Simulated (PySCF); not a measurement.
Species: C₃H₄F₂O.
Atom-mapped SMILES: `[CH3:1][C@H:2]([F:3])[C:4](=[O:5])[F:6]` (hydrogens: H7, H8, H9 on C1; H10 on C2)

Geometry (GFN2-xTB, Å), atoms numbered from 1 in this order:
```
atom  x, y, z in Å
C1    -1.099   -0.034    0.364
C2     0.093   -0.211   -0.574
F3     0.209   -1.527   -0.942
C4     1.370    0.220    0.106
O5     2.289   -0.401    0.487
F6     1.341    1.577    0.275
H7    -2.004   -0.360   -0.141
H8    -1.197    1.010    0.646
H9    -0.957   -0.639    1.256
H10   -0.035    0.369   -1.499
```

Level of theory: TDDFT wB97X-D/def2-SVPD, vertical, gas phase, core orbitals frozen in the response (PySCF).

Each state is given a Gaussian of 0.25 eV full width at half maximum, with ε(max) = 2.175×10⁸ f / Δν̃ (Δν̃ the width in cm⁻¹). The width is an assumption, not a result. The curve ends short of the highest state used, and states not computed would add to its high-energy end.

```tsv
E (eV)	ε (L mol⁻¹ cm⁻¹)
5.72	0
5.79	3
5.87	23
5.94	75
6.01	160
6.08	222
6.15	200
6.23	104
6.30	37
6.37	8
6.44	1
6.52	0
6.59	0
6.66	0
6.73	0
6.80	0
6.88	0
6.95	0
7.02	0
7.09	0
7.16	0
7.24	0
7.31	0
7.38	0
7.45	0
7.52	0
7.60	0
7.67	0
7.74	0
7.81	0
7.88	0
7.96	0
8.03	0
8.10	1
8.17	13
8.24	84
8.32	461
8.39	1512
8.46	3796
8.53	7013
8.60	9054
8.68	7455
8.75	4020
8.82	1422
8.89	389
8.96	386
9.04	1320
9.11	2844
9.18	4425
9.25	5417
9.32	5487
9.40	4152
9.47	2282
9.54	848
9.61	208
9.68	38
```

Question: Where are the band maxima, and which computed states make them?

Answer: 203 nm (6.10 eV), ε about 230, made up of S1 (100%); 144 nm (8.61 eV), ε about 9100, made up of S3 (95%); 133 nm (9.29 eV), ε about 5600, made up of S4 (36%) and S5 (64%) (ε in L mol⁻¹ cm⁻¹; maxima over ε = 5, shares over 10%). The states used: S1 6.10 eV (f 0.0021); S2 8.48 eV (f 0.0087); S3 8.62 eV (f 0.080); S4 9.19 eV (f 0.030); S5 9.35 eV (f 0.039); S6 10.01 eV (f 0.0027); S7 10.06 eV (f 0.014); S8 10.28 eV (f 0.072).

Question: What would ε be at 8.61 eV, the highest of these maxima, with half the width (0.125 eV)?

Answer: About 17300 L mol⁻¹ cm⁻¹ against 9100, a factor of about 1.9; a lone state at its own centre would give exactly 2.

Question: On this curve, what absorbance would a 10⁻⁵ mol/L sample give at 193 nm over a 1 cm path?

Answer: 193 nm is 6.424 eV, where ε is about 2 L mol⁻¹ cm⁻¹, so A = ε c l ≈ 2e-05 (Beer–Lambert, with the gas-phase spectrum and the assumed width).

Question: Coming from long wavelengths, where does ε first pass 100 L mol⁻¹ cm⁻¹?

Answer: At about 208 nm (5.96 eV), 0.13 eV below S1.

Rough CPU time on one thread of a shared machine: about 50 s (grids of density and orbitals included).

One conformer stands for the species.

Timing: the TDDFT wB97X-D/def2-SVPD run behind this (10 atoms in its input) took 58 s on one thread (processor not recorded).
